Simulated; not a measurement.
Born–Oppenheimer molecular dynamics of H$_{4}$OSi (6 atoms, charge 0, multiplicity 1). It starts at the highest image of a converged band. Of that band: Beside the main top the profile has a ripple of under 15 meV (maxima at images 1, 4), which may be a very shallow well or noise. Neighbouring images differ by up to 2.1 eV, so the band resolves the path poorly. A vibrational analysis at the climbing image gives one clearly imaginary mode, 1476i cm⁻¹: a first-order saddle point.

All numbers below come from RKS B3LYP-D4/def2-SVP.

- ensemble: NVE (velocity Verlet)
- time step: 0.5 fs
- steps asked: 200
- starting velocities drawn for: 100 K
- seed: 3857

Frames 1 fs apart, positions in Å, forces in eV/Å.

Velocities at 80.0 fs (Å/ps):

```
Si 4.56 -2.76 -11.31
O 0.90 -4.53 9.95
H -27.68 68.08 71.74
H -14.93 -8.17 -25.91
H -57.03 9.61 31.99
H -41.54 79.42 79.37
```

```xyz
6
Properties=species:S:1:pos:R:3:forces:R:3 time_fs=80.0 energy_less_start_eV=-1.854 T=3685
Si 0.256 0.035 -0.228 -1.42 -0.48 -0.87
O 0.449 0.153 1.422 2.26 -1.13 0.81
H 1.385 0.305 1.603 0.09 0.32 0.79
H 1.147 -0.639 -1.534 -0.74 1.04 2.11
H -0.059 1.493 -0.214 0.01 0.22 -1.71
H -0.947 -0.832 -0.018 -0.19 0.03 -1.12
6
Properties=species:S:1:pos:R:3:forces:R:3 time_fs=81.0 energy_less_start_eV=-1.777 T=3535
Si 0.260 0.032 -0.239 -1.70 0.08 0.02
O 0.451 0.148 1.432 2.30 -1.10 0.43
H 1.358 0.374 1.678 -0.05 0.26 0.51
H 1.128 -0.642 -1.549 -0.77 1.02 2.09
H -0.116 1.503 -0.191 0.27 -0.10 -1.74
H -0.990 -0.753 0.056 -0.05 -0.16 -1.32
6
Properties=species:S:1:pos:R:3:forces:R:3 time_fs=82.0 energy_less_start_eV=-1.713 T=3411
Si 0.264 0.029 -0.250 -2.10 0.62 0.93
O 0.454 0.142 1.443 2.70 -0.85 0.27
H 1.330 0.447 1.758 -0.60 0.01 0.03
H 1.102 -0.636 -1.545 -0.71 0.93 1.97
H -0.170 1.512 -0.184 0.54 -0.39 -1.72
H -1.032 -0.675 0.117 0.17 -0.31 -1.48
6
Properties=species:S:1:pos:R:3:forces:R:3 time_fs=83.0 energy_less_start_eV=-1.646 T=3281
Si 0.267 0.027 -0.261 -2.59 1.15 1.89
O 0.458 0.136 1.453 3.09 -0.44 0.27
H 1.296 0.518 1.838 -1.17 -0.41 -0.59
H 1.070 -0.621 -1.522 -0.54 0.77 1.68
H -0.218 1.518 -0.193 0.78 -0.61 -1.67
H -1.073 -0.600 0.164 0.43 -0.45 -1.60
6
Properties=species:S:1:pos:R:3:forces:R:3 time_fs=84.0 energy_less_start_eV=-1.569 T=3131
Si 0.269 0.025 -0.272 -3.17 1.72 2.97
O 0.465 0.130 1.464 3.18 -0.03 0.28
H 1.252 0.586 1.913 -1.46 -0.84 -1.16
H 1.032 -0.598 -1.484 -0.20 0.47 1.16
H -0.260 1.518 -0.218 0.98 -0.74 -1.57
H -1.110 -0.530 0.196 0.66 -0.59 -1.67
6
Properties=species:S:1:pos:R:3:forces:R:3 time_fs=85.0 energy_less_start_eV=-1.473 T=2946
Si 0.270 0.023 -0.281 -3.86 2.39 4.26
O 0.473 0.124 1.475 2.90 0.25 0.16
H 1.193 0.646 1.976 -1.38 -1.12 -1.57
H 0.993 -0.571 -1.434 0.37 -0.02 0.29
H -0.292 1.511 -0.259 1.13 -0.77 -1.44
H -1.141 -0.465 0.212 0.83 -0.74 -1.70
6
Properties=species:S:1:pos:R:3:forces:R:3 time_fs=86.0 energy_less_start_eV=-1.348 T=2704
Si 0.270 0.022 -0.289 -4.65 3.15 5.74
O 0.483 0.118 1.486 2.34 0.29 -0.19
H 1.122 0.696 2.025 -0.99 -1.15 -1.70
H 0.957 -0.544 -1.382 1.16 -0.69 -0.91
H -0.314 1.496 -0.313 1.23 -0.71 -1.28
H -1.164 -0.407 0.211 0.91 -0.90 -1.66
6
Properties=species:S:1:pos:R:3:forces:R:3 time_fs=87.0 energy_less_start_eV=-1.223 T=2466
Si 0.268 0.022 -0.295 -5.33 3.83 7.10
O 0.494 0.112 1.497 1.62 0.03 -0.79
H 1.041 0.735 2.058 -0.43 -0.87 -1.54
H 0.933 -0.524 -1.338 1.98 -1.39 -2.09
H -0.324 1.475 -0.379 1.27 -0.54 -1.10
H -1.178 -0.358 0.195 0.89 -1.06 -1.58
6
Properties=species:S:1:pos:R:3:forces:R:3 time_fs=88.0 energy_less_start_eV=-1.204 T=2432
Si 0.264 0.024 -0.299 -5.47 4.06 7.69
O 0.507 0.106 1.508 0.90 -0.50 -1.61
H 0.956 0.765 2.076 0.15 -0.31 -1.11
H 0.927 -0.517 -1.314 2.41 -1.78 -2.64
H -0.321 1.449 -0.456 1.24 -0.28 -0.91
H -1.183 -0.319 0.164 0.76 -1.20 -1.43
6
Properties=species:S:1:pos:R:3:forces:R:3 time_fs=89.0 energy_less_start_eV=-1.368 T=2746
Si 0.258 0.027 -0.300 -4.75 3.64 7.13
O 0.520 0.099 1.517 0.41 -1.07 -2.41
H 0.873 0.793 2.083 0.51 0.32 -0.63
H 0.944 -0.526 -1.315 2.16 -1.62 -2.13
H -0.307 1.420 -0.541 1.17 0.07 -0.72
H -1.181 -0.291 0.119 0.50 -1.33 -1.23
6
Properties=species:S:1:pos:R:3:forces:R:3 time_fs=90.0 energy_less_start_eV=-1.637 T=3264
Si 0.251 0.031 -0.298 -3.37 2.74 5.76
O 0.533 0.092 1.525 0.27 -1.25 -2.86
H 0.794 0.823 2.084 0.51 0.59 -0.44
H 0.981 -0.551 -1.336 1.38 -1.06 -0.92
H -0.282 1.391 -0.634 1.06 0.42 -0.55
H -1.175 -0.276 0.062 0.13 -1.44 -0.98
6
Properties=species:S:1:pos:R:3:forces:R:3 time_fs=91.0 energy_less_start_eV=-1.871 T=3714
Si 0.243 0.036 -0.295 -1.81 1.78 4.25
O 0.547 0.085 1.531 0.35 -0.80 -2.81
H 0.720 0.859 2.081 0.30 0.25 -0.66
H 1.031 -0.586 -1.365 0.49 -0.41 0.33
H -0.246 1.367 -0.732 0.96 0.67 -0.37
H -1.167 -0.275 -0.004 -0.29 -1.49 -0.73
```

Of the whole run (100 fs, mean temperature of the second half 3481 K): The conserved energy stayed within 1.3 meV per atom of its start (net change -0.18 meV per atom), so the integration is sound. The kinetic energy rose, since the run started high on the potential surface and went downhill. A run of 0.1 ps of so small a system gives no equilibrium averages. The orbitals stay closed-shell, which can raise the energy where a bond breaks towards radicals; this wasn't checked here.

Run time: 4 min on 1 thread of AMD EPYC 7R43 64-Core Processor (Zen 3), on a shared host, peak memory 0.11 GiB.
